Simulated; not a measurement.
`CCC(C)S` + `FC1NCO1` → `CN1COC1F` + `CC(C)S`  (substitution at a C–C bond)

Computed with an electronic-structure code on PBE0-D4/def2-TZVP structures; ΔE is electronic, products minus reactants. CCSD(T)/CBS is the MP2 limit (def2-TZVPP, def2-QZVPP) plus CCSD(T) − MP2 in def2-TZVPP, frozen cores. Functionals use def2-TZVPP. B3LYP here is the variant with VWN-RPA as its local correlation; programs differ in this. One conformer a species, not always the lowest.

```
             level  ΔE (eV)
          B3LYP-D4     0.14
           ωB97M-V     0.17
CCSD(T)/def2-TZVPP     0.17
     MP2/CBS(def2)     0.20
```

(1) What does CCSD(T)/CBS give? (Best estimate.)

Largest T1 diagnostic among the species: 0.012.

Results:

(1) The program gave: +0.18 eV. The listed levels differ from it by -0.04, -0.01, -0.01, 0.02 eV.

In def2-TZVPP, CCSD(T) changes the Hartree–Fock value by +0.05 eV (the triples alone add −0.00 eV) and MP2 changes it by +0.06 eV.

CCSD(T)/CBS has its own doubt, a few kJ/mol and more with outer-core shells, so smaller differences from it don't rank the levels.

Wall times of runs on species here (9 to 15 atoms): PBE0-D4/def2-TZVPP single point (4 runs), 1.8 to 3.9 s each; CCSD(T)/def2-TZVPP single point (4 runs), 59 s to 5.2 min each. They ran on 2 to 4 threads of various Arm Neoverse and Intel Xeon processors (where recorded). Some hosts were shared, and the program was a development build.
